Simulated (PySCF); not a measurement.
# C4H7F: core binding energies at several levels of theory, part 2 of 3

PySCF 2.14.0. Atoms count from 0. Earlier steps stand in the parts before.

**6. X-ray photoelectron lines: PBE, X2C**

Job settings and geometry (Å):

```
{"job": {"kind": "xps", "xc": "PBE"}, "charge": 0, "multiplicity": 1}
C      1.871841     0.374227    -0.106455
C      0.806827    -0.393842    -0.325422
C     -0.417889    -0.401444     0.536268
C     -1.662481     0.030387    -0.213566
F     -0.242921     0.431679     1.620722
H      2.739558     0.350174    -0.770187
H      1.902914     1.048039     0.753132
H      0.776319    -1.075451    -1.183863
H     -0.566364    -1.424398     0.933992
H     -1.864686    -0.647340    -1.056110
H     -2.533140     0.021955     0.457573
H     -1.527650     1.047887    -0.609340
```

Method: delta-SCF UKS PBE, pcX-2 on the ionised atom, pcseg-1 elsewhere, spin-free X2C.

What it wrote:

```text
ground state, core basis on atom 0 (C), 136 functions
  cycle   1  E = -256.18147402  |g| = 5.65e-01
  cycle   2  E = -256.07870792  |g| = 9.01e-01
  cycle   3  E = -256.25078281  |g| = 1.52e-01
  cycle   4  E = -256.25557168  |g| = 5.48e-02
  cycle   5  E = -256.25625297  |g| = 2.20e-02
  cycle   6  E = -256.25636246  |g| = 3.64e-03
  cycle   7  E = -256.25636558  |g| = 6.42e-04
  cycle   8  E = -256.25636612  |g| = 1.71e-04
  E(ground) = -256.25648271 Eh
hole in C 1s of atom 0
  cycle   1  E = -245.05193699  |g| = 1.52e+00
  cycle   2  E = -243.81807489  |g| = 2.12e+00
  cycle   3  E = -245.51163983  |g| = 4.66e-01
  cycle   4  E = -245.57135969  |g| = 3.17e-01
  cycle   5  E = -245.61253985  |g| = 9.78e-02
  cycle   6  E = -245.61582930  |g| = 4.06e-02
  cycle   7  E = -245.61662557  |g| = 5.12e-03
  cycle   8  E = -245.61663717  |g| = 2.81e-03
  cycle   9  E = -245.61664135  |g| = 8.53e-04
  cycle  10  E = -245.61664165  |g| = 4.45e-04
  E(ion) = -245.61669137 Eh   <S^2> = 0.7690   hole on atom = 1.000   binding energy = 289.523 eV
ground state, core basis on atom 1 (C), 136 functions
  cycle   1  E = -256.25682211  |g| = 7.42e-02
  cycle   2  E = -256.25617612  |g| = 5.38e-02
  cycle   3  E = -256.25568809  |g| = 6.83e-02
  cycle   4  E = -256.25693336  |g| = 6.80e-03
  cycle   5  E = -256.25694518  |g| = 6.92e-04
  cycle   6  E = -256.25694381  |g| = 2.85e-04
  E(ground) = -256.25694019 Eh
hole in C 1s of atom 1
  cycle   1  E = -245.04116115  |g| = 1.53e+00
  cycle   2  E = -243.87476798  |g| = 2.16e+00
  cycle   3  E = -245.46167561  |g| = 5.71e-01
  cycle   4  E = -245.52911952  |g| = 3.98e-01
  cycle   5  E = -245.59981776  |g| = 7.92e-02
  cycle   6  E = -245.60241956  |g| = 2.40e-02
  cycle   7  E = -245.60269971  |g| = 6.08e-03
  cycle   8  E = -245.60271522  |g| = 3.87e-03
  cycle   9  E = -245.60272395  |g| = 1.14e-03
  cycle  10  E = -245.60272584  |g| = 5.00e-04
  E(ion) = -245.60269592 Eh   <S^2> = 0.7729   hole on atom = 1.000   binding energy = 289.917 eV
ground state, core basis on atom 2 (C), 136 functions
  cycle   1  E = -256.25961046  |g| = 7.71e-02
  cycle   2  E = -256.25925488  |g| = 5.38e-02
  cycle   3  E = -256.25943427  |g| = 4.47e-02
  cycle   4  E = -256.25977509  |g| = 5.99e-03
  cycle   5  E = -256.25978126  |g| = 8.41e-04
  cycle   6  E = -256.25978152  |g| = 5.41e-04
  cycle   7  E = -256.25978268  |g| = 3.23e-05
  E(ground) = -256.25971784 Eh
hole in C 1s of atom 2
  cycle   1  E = -244.97138780  |g| = 1.52e+00
  cycle   2  E = -241.82471499  |g| = 2.76e+00
  cycle   3  E = -244.97316104  |g| = 1.13e+00
  cycle   4  E = -245.43156843  |g| = 5.03e-01
  cycle   5  E = -245.50239209  |g| = 2.22e-01
  cycle   6  E = -245.51488728  |g| = 1.01e-01
  cycle   7  E = -245.51984733  |g| = 3.51e-02
  cycle   8  E = -245.52049658  |g| = 5.66e-03
  cycle   9  E = -245.52051225  |g| = 1.74e-03
  cycle  10  E = -245.52051344  |g| = 5.94e-04
  cycle  11  E = -245.52051380  |g| = 1.45e-04
  E(ion) = -245.52042752 Eh   <S^2> = 0.7617   hole on atom = 1.000   binding energy = 292.231 eV
ground state, core basis on atom 3 (C), 136 functions
  cycle   1  E = -256.25496160  |g| = 7.44e-02
  cycle   2  E = -256.25475195  |g| = 3.86e-02
  cycle   3  E = -256.25455386  |g| = 4.83e-02
  cycle   4  E = -256.25502254  |g| = 1.20e-02
  cycle   5  E = -256.25506083  |g| = 1.34e-03
  cycle   6  E = -256.25506131  |g| = 4.54e-04
  E(ground) = -256.25537922 Eh
hole in C 1s of atom 3
  cycle   1  E = -245.04538566  |g| = 1.52e+00
  cycle   2  E = -244.07475871  |g| = 2.03e+00
  cycle   3  E = -245.50492035  |g| = 4.50e-01
  cycle   4  E = -245.50989670  |g| = 4.26e-01
  cycle   5  E = -245.59120815  |g| = 7.93e-02
  cycle   6  E = -245.59379760  |g| = 3.76e-02
  cycle   7  E = -245.59444713  |g| = 8.97e-03
  cycle   8  E = -245.59447990  |g| = 2.53e-03
  cycle   9  E = -245.59448393  |g| = 4.85e-04
  E(ion) = -245.59469473 Eh   <S^2> = 0.7604   hole on atom = 1.000   binding energy = 290.092 eV
ground state, core basis on atom 4 (F), 136 functions
  cycle   1  E = -256.30535665  |g| = 1.36e-01
  cycle   2  E = -256.30500728  |g| = 5.87e-02
  cycle   3  E = -256.30452946  |g| = 8.23e-02
  cycle   4  E = -256.30550169  |g| = 5.69e-03
  cycle   5  E = -256.30550573  |g| = 2.62e-03
  cycle   6  E = -256.30550794  |g| = 4.17e-04
  E(ground) = -256.30564434 Eh
hole in F 1s of atom 4
  cycle   1  E = -230.00237616  |g| = 2.61e+00
  cycle   2  E = -229.56502420  |g| = 2.45e+00
  cycle   3  E = -230.81762942  |g| = 4.78e-01
  cycle   4  E = -230.85952392  |g| = 3.15e-01
  cycle   5  E = -230.90560411  |g| = 4.99e-02
  cycle   6  E = -230.90555870  |g| = 4.58e-02
  cycle   7  E = -230.90672399  |g| = 5.12e-03
  cycle   8  E = -230.90673610  |g| = 6.82e-04
  cycle   9  E = -230.90673642  |g| = 2.17e-04
  E(ion) = -230.90691327 Eh   <S^2> = 0.7543   hole on atom = 1.000   binding energy = 691.135 eV
```

It took 32 s on 1 thread of Arm Neoverse N1, shared host; peak memory 0.46 GiB.

The holes in one table. −ε is the ground-state orbital energy:

```
     hole  stands for                 environment  ΔSCF (eV)  −ε (eV)   ⟨S²⟩
C1s on C0          C0        terminal =CH2 carbon     289.52    269.0  0.769
C1s on C1          C1                   alkene CH     289.92    269.3  0.773
C1s on C2          C2  allylic sp3 CH bonded to F     292.23    271.3  0.762
C1s on C3          C3               methyl carbon     290.09    269.1  0.760
F1s on F4          F4   fluorine on an sp3 carbon     691.13    660.1  0.754
```

**7. Core holes by ΔSCF: HF, X2C**

The job, as its differences from that of step 6:

```diff
@@ -1,2 +1,2 @@
-{"job": {"kind": "xps", "xc": "PBE"}, "charge": 0, "multiplicity": 1}
+{"job": {"kind": "xps", "xc": "HF"}, "charge": 0, "multiplicity": 1}
 C      1.871841     0.374227    -0.106455
```

With the program's defaults for keys left out, this is: delta-SCF UKS HF, pcX-2 on the ionised atom, pcseg-1 elsewhere, spin-free X2C.

What it wrote:

```text
ground state, core basis on atom 0 (C), 136 functions
  cycle   1  E = -254.96713929  |g| = 5.67e-01
  cycle   2  E = -255.03654044  |g| = 3.15e-01
  cycle   3  E = -255.05498339  |g| = 6.60e-02
  cycle   4  E = -255.05631765  |g| = 1.40e-02
  cycle   5  E = -255.05637321  |g| = 2.92e-03
  cycle   6  E = -255.05637738  |g| = 1.01e-03
  cycle   7  E = -255.05637788  |g| = 2.91e-04
  E(ground) = -255.05637788 Eh
hole in C 1s of atom 0
  cycle   1  E = -243.82112561  |g| = 1.49e+00
  cycle   2  E = -244.15149127  |g| = 8.42e-01
  cycle   3  E = -244.38256568  |g| = 1.20e-01
  cycle   4  E = -244.38995540  |g| = 3.77e-02
  cycle   5  E = -244.39116480  |g| = 2.17e-02
  cycle   6  E = -244.39238310  |g| = 1.49e-02
  cycle   7  E = -244.39310834  |g| = 1.13e-02
  cycle   8  E = -244.39377339  |g| = 8.17e-03
  cycle   9  E = -244.39431642  |g| = 3.03e-03
  cycle  10  E = -244.39437770  |g| = 1.01e-03
  cycle  11  E = -244.39438065  |g| = 4.50e-04
  E(ion) = -244.39438065 Eh   <S^2> = 0.9024   hole on atom = 1.000   binding energy = 290.128 eV
ground state, core basis on atom 1 (C), 136 functions
  cycle   1  E = -255.05830029  |g| = 2.69e-02
  cycle   2  E = -255.05837023  |g| = 5.57e-03
  cycle   3  E = -255.05837637  |g| = 3.23e-03
  cycle   4  E = -255.05837875  |g| = 3.65e-04
  E(ground) = -255.05837875 Eh
hole in C 1s of atom 1
  cycle   1  E = -243.81348845  |g| = 1.50e+00
  cycle   2  E = -244.11890981  |g| = 8.79e-01
  cycle   3  E = -244.37215759  |g| = 1.33e-01
  cycle   4  E = -244.38074141  |g| = 4.00e-02
  cycle   5  E = -244.38204685  |g| = 2.31e-02
  cycle   6  E = -244.38336260  |g| = 1.74e-02
  cycle   7  E = -244.38445810  |g| = 1.39e-02
  cycle   8  E = -244.38571055  |g| = 1.08e-02
  cycle   9  E = -244.38676551  |g| = 4.56e-03
  cycle  10  E = -244.38691672  |g| = 1.47e-03
  cycle  11  E = -244.38692140  |g| = 5.32e-04
  cycle  12  E = -244.38692217  |g| = 2.11e-04
  E(ion) = -244.38692217 Eh   <S^2> = 0.9774   hole on atom = 1.000   binding energy = 290.385 eV
ground state, core basis on atom 2 (C), 136 functions
  cycle   1  E = -255.06261236  |g| = 3.45e-02
  cycle   2  E = -255.06278555  |g| = 7.06e-03
  cycle   3  E = -255.06279754  |g| = 3.25e-03
  cycle   4  E = -255.06279997  |g| = 6.89e-04
  cycle   5  E = -255.06280018  |g| = 2.79e-04
  E(ground) = -255.06280018 Eh
hole in C 1s of atom 2
  cycle   1  E = -243.73905806  |g| = 1.49e+00
  cycle   2  E = -244.05388732  |g| = 8.41e-01
  cycle   3  E = -244.27631452  |g| = 1.60e-01
  cycle   4  E = -244.28575788  |g| = 4.91e-02
  cycle   5  E = -244.28691725  |g| = 1.90e-02
  cycle   6  E = -244.28751066  |g| = 1.21e-02
  cycle   7  E = -244.28793005  |g| = 5.83e-03
  cycle   8  E = -244.28803708  |g| = 3.08e-03
  cycle   9  E = -244.28806936  |g| = 2.17e-03
  cycle  10  E = -244.28809230  |g| = 1.69e-03
  cycle  11  E = -244.28810598  |g| = 1.55e-03
  cycle  12  E = -244.28811947  |g| = 1.49e-03
  cycle  13  E = -244.28814229  |g| = 1.40e-03
  cycle  14  E = -244.28821481  |g| = 1.04e-03
  cycle  15  E = -244.28826074  |g| = 5.99e-04
  cycle  16  E = -244.28826279  |g| = 2.78e-04
  E(ion) = -244.28826279 Eh   <S^2> = 0.8289   hole on atom = 1.000   binding energy = 293.190 eV
ground state, core basis on atom 3 (C), 136 functions
  cycle   1  E = -255.05596164  |g| = 2.52e-02
  cycle   2  E = -255.05603286  |g| = 5.28e-03
  cycle   3  E = -255.05603923  |g| = 2.22e-03
  cycle   4  E = -255.05604063  |g| = 5.58e-04
  cycle   5  E = -255.05604075  |g| = 2.00e-04
  E(ground) = -255.05604075 Eh
hole in C 1s of atom 3
  cycle   1  E = -243.82080916  |g| = 1.49e+00
  cycle   2  E = -244.18634021  |g| = 7.37e-01
  cycle   3  E = -244.36218783  |g| = 1.02e-01
  cycle   4  E = -244.36651757  |g| = 2.64e-02
  cycle   5  E = -244.36704181  |g| = 1.61e-02
  cycle   6  E = -244.36748147  |g| = 8.56e-03
  cycle   7  E = -244.36766268  |g| = 3.00e-03
  cycle   8  E = -244.36768242  |g| = 1.35e-03
  cycle   9  E = -244.36768813  |g| = 1.01e-03
  cycle  10  E = -244.36769181  |g| = 9.23e-04
  cycle  11  E = -244.36769581  |g| = 8.84e-04
  cycle  12  E = -244.36770745  |g| = 7.94e-04
  cycle  13  E = -244.36773298  |g| = 5.30e-04
  cycle  14  E = -244.36774620  |g| = 2.49e-04
  E(ion) = -244.36774620 Eh   <S^2> = 0.7954   hole on atom = 1.000   binding energy = 290.843 eV
ground state, core basis on atom 4 (F), 136 functions
  cycle   1  E = -255.10952726  |g| = 4.01e-02
  cycle   2  E = -255.10963972  |g| = 7.56e-03
  cycle   3  E = -255.10964824  |g| = 3.90e-03
  cycle   4  E = -255.10965053  |g| = 5.41e-04
  cycle   5  E = -255.10965064  |g| = 2.19e-04
  E(ground) = -255.10965064 Eh
hole in F 1s of atom 4
  cycle   1  E = -228.81038886  |g| = 2.56e+00
  cycle   2  E = -229.47904247  |g| = 1.17e+00
  cycle   3  E = -229.70188336  |g| = 8.40e-02
  cycle   4  E = -229.70374265  |g| = 1.95e-02
  cycle   5  E = -229.70397334  |g| = 1.08e-02
  cycle   6  E = -229.70404823  |g| = 3.11e-03
  cycle   7  E = -229.70405706  |g| = 9.77e-04
  cycle   8  E = -229.70405788  |g| = 3.57e-04
  E(ion) = -229.70405788 Eh   <S^2> = 0.7614   hole on atom = 1.000   binding energy = 691.321 eV
```

Run time: 30 s. Hardware: 1 thread of Arm Neoverse N1, shared host; peak memory 0.55 GiB.

Binding energies by hole, beside the orbital energy of the ground state; the difference holds orbital relaxation and, for a density functional, its self-interaction error:

```
     hole  stands for                 environment          ΔSCF (eV)  −ε (eV)   ⟨S²⟩
C1s on C0          C0        terminal =CH2 carbon  290.13 (doubtful)    305.7  0.902
C1s on C1          C1                   alkene CH  290.39 (doubtful)    306.0  0.977
C1s on C2          C2  allylic sp3 CH bonded to F             293.19    308.1  0.829
C1s on C3          C3               methyl carbon             290.84    305.7  0.795
F1s on F4          F4   fluorine on an sp3 carbon             691.32    715.6  0.761
```

Doubtful: the ion did not converge, its hole moved, or its ⟨S²⟩ is well above 0.75.

**8. Core-electron binding energies: SCAN, X2C**

The job, as its differences from that of step 7:

```diff
@@ -1,2 +1,2 @@
-{"job": {"kind": "xps", "xc": "HF"}, "charge": 0, "multiplicity": 1}
+{"job": {"kind": "xps", "basis": "pcX-1"}, "charge": 0, "multiplicity": 1}
 C      1.871841     0.374227    -0.106455
```

Method: delta-SCF UKS SCAN, pcX-1 on the ionised atom, pcseg-1 elsewhere, spin-free X2C.

What it wrote:

```text
ground state, core basis on atom 0 (C), 115 functions
  cycle   1  E = -256.37434250  |g| = 5.45e-01
  cycle   2  E = -256.32030909  |g| = 7.73e-01
  cycle   3  E = -256.43632992  |g| = 1.30e-01
  cycle   4  E = -256.43969748  |g| = 3.74e-02
  cycle   5  E = -256.43996704  |g| = 1.98e-02
  cycle   6  E = -256.44006191  |g| = 3.69e-03
  cycle   7  E = -256.44006367  |g| = 5.98e-04
  cycle   8  E = -256.44006306  |g| = 1.80e-04
  E(ground) = -256.44433585 Eh
hole in C 1s of atom 0
  cycle   1  E = -245.20079140  |g| = 1.50e+00
  cycle   2  E = -244.41805124  |g| = 1.83e+00
  cycle   3  E = -245.68180243  |g| = 4.28e-01
  cycle   4  E = -245.74963916  |g| = 2.00e-01
  cycle   5  E = -245.76898693  |g| = 4.62e-02
  cycle   6  E = -245.76995382  |g| = 8.58e-03
  cycle   7  E = -245.76999474  |g| = 6.87e-03
  cycle   8  E = -245.77002543  |g| = 2.98e-03
  cycle   9  E = -245.77003710  |g| = 1.40e-03
  cycle  10  E = -245.77004100  |g| = 7.06e-04
  cycle  11  E = -245.77004117  |g| = 2.67e-04
  E(ion) = -245.77385964 Eh   <S^2> = 0.7851   hole on atom = 1.000   binding energy = 290.358 eV
ground state, core basis on atom 1 (C), 115 functions
  cycle   1  E = -256.43997935  |g| = 6.09e-02
  cycle   2  E = -256.43657217  |g| = 1.27e-01
  cycle   3  E = -256.44087641  |g| = 8.39e-03
  cycle   4  E = -256.44089084  |g| = 5.70e-03
  cycle   5  E = -256.44089600  |g| = 1.41e-03
  cycle   6  E = -256.44089614  |g| = 3.83e-04
  E(ground) = -256.44533785 Eh
hole in C 1s of atom 1
  cycle   1  E = -245.18999424  |g| = 1.51e+00
  cycle   2  E = -244.39761551  |g| = 1.89e+00
  cycle   3  E = -245.62971178  |g| = 5.36e-01
  cycle   4  E = -245.71069895  |g| = 3.09e-01
  cycle   5  E = -245.75490413  |g| = 6.60e-02
  cycle   6  E = -245.75655396  |g| = 2.38e-02
  cycle   7  E = -245.75683658  |g| = 8.22e-03
  cycle   8  E = -245.75689782  |g| = 5.41e-03
  cycle   9  E = -245.75693732  |g| = 2.57e-03
  cycle  10  E = -245.75695847  |g| = 1.73e-03
  cycle  11  E = -245.75696704  |g| = 8.21e-04
  cycle  12  E = -245.75696927  |g| = 4.17e-04
  E(ion) = -245.76070288 Eh   <S^2> = 0.8021   hole on atom = 1.000   binding energy = 290.744 eV
ground state, core basis on atom 2 (C), 115 functions
  cycle   1  E = -256.43949403  |g| = 4.61e-02
  cycle   2  E = -256.43861743  |g| = 7.31e-02
  cycle   3  E = -256.43991865  |g| = 1.27e-02
  cycle   4  E = -256.43995297  |g| = 5.99e-03
  cycle   5  E = -256.43996216  |g| = 1.71e-03
  cycle   6  E = -256.43996301  |g| = 3.18e-04
  E(ground) = -256.44349347 Eh
hole in C 1s of atom 2
  cycle   1  E = -245.11480856  |g| = 1.50e+00
  cycle   2  E = -243.54610055  |g| = 2.23e+00
  cycle   3  E = -245.52733571  |g| = 5.46e-01
  cycle   4  E = -245.62915775  |g| = 2.92e-01
  cycle   5  E = -245.66059862  |g| = 1.17e-01
  cycle   6  E = -245.66558014  |g| = 4.72e-02
  cycle   7  E = -245.66669657  |g| = 1.70e-02
  cycle   8  E = -245.66681801  |g| = 8.80e-03
  cycle   9  E = -245.66687096  |g| = 2.35e-03
  cycle  10  E = -245.66687740  |g| = 1.27e-03
  cycle  11  E = -245.66687764  |g| = 5.25e-04
  cycle  12  E = -245.66687728  |g| = 2.10e-04
  E(ion) = -245.67100136 Eh   <S^2> = 0.7742   hole on atom = 1.000   binding energy = 293.134 eV
ground state, core basis on atom 3 (C), 115 functions
  cycle   1  E = -256.43934752  |g| = 4.41e-02
  cycle   2  E = -256.43904118  |g| = 5.67e-02
  cycle   3  E = -256.43975077  |g| = 6.93e-03
  cycle   4  E = -256.43975110  |g| = 5.78e-03
  cycle   5  E = -256.43975835  |g| = 1.11e-03
  cycle   6  E = -256.43975980  |g| = 3.02e-04
  E(ground) = -256.44427795 Eh
hole in C 1s of atom 3
  cycle   1  E = -245.19619906  |g| = 1.50e+00
  cycle   2  E = -244.59546905  |g| = 1.75e+00
  cycle   3  E = -245.68077837  |g| = 4.01e-01
  cycle   4  E = -245.70276345  |g| = 3.18e-01
  cycle   5  E = -245.74682215  |g| = 5.70e-02
  cycle   6  E = -245.74817084  |g| = 2.84e-02
  cycle   7  E = -245.74856078  |g| = 6.44e-03
  cycle   8  E = -245.74857601  |g| = 4.16e-03
  cycle   9  E = -245.74858775  |g| = 1.09e-03
  cycle  10  E = -245.74859038  |g| = 7.25e-04
  cycle  11  E = -245.74859128  |g| = 5.44e-04
  cycle  12  E = -245.74859319  |g| = 4.13e-04
  E(ion) = -245.75227351 Eh   <S^2> = 0.7678   hole on atom = 1.000   binding energy = 290.944 eV
ground state, core basis on atom 4 (F), 115 functions
  cycle   1  E = -256.43663953  |g| = 4.56e-02
  cycle   2  E = -256.43643084  |g| = 4.36e-02
  cycle   3  E = -256.43689357  |g| = 1.08e-02
  cycle   4  E = -256.43690989  |g| = 8.10e-03
  cycle   5  E = -256.43692732  |g| = 5.90e-04
  cycle   6  E = -256.43692750  |g| = 1.98e-04
  E(ground) = -256.44310436 Eh
hole in F 1s of atom 4
  cycle   1  E = -230.11265396  |g| = 2.57e+00
  cycle   2  E = -229.99019688  |g| = 2.13e+00
  cycle   3  E = -230.93957005  |g| = 3.60e-01
  cycle   4  E = -230.97124339  |g| = 1.73e-01
  cycle   5  E = -230.98594108  |g| = 3.07e-02
  cycle   6  E = -230.98632198  |g| = 5.88e-03
  cycle   7  E = -230.98633118  |g| = 3.81e-03
  cycle   8  E = -230.98633824  |g| = 1.54e-03
  cycle   9  E = -230.98633937  |g| = 3.09e-04
  E(ion) = -230.99809906 Eh   <S^2> = 0.7564   hole on atom = 1.000   binding energy = 692.394 eV
```

It took 42 s on 1 thread of Arm Neoverse N1, shared host; peak memory 0.48 GiB.

Binding energies by hole, beside the orbital energy of the ground state; the difference holds orbital relaxation and, for a density functional, its self-interaction error:

```csv
hole,stands for,environment,ΔSCF (eV),−ε (eV),⟨S²⟩
C1s on C0,C0,terminal =CH2 carbon,290.36,273.5,0.785
C1s on C1,C1,alkene CH,290.74,273.8,0.802
C1s on C2,C2,allylic sp3 CH bonded to F,293.13,275.8,0.774
C1s on C3,C3,methyl carbon,290.94,273.6,0.768
F1s on F4,F4,fluorine on an sp3 carbon,692.39,665.8,0.756
```

(Part 2 of 3 ends here.)
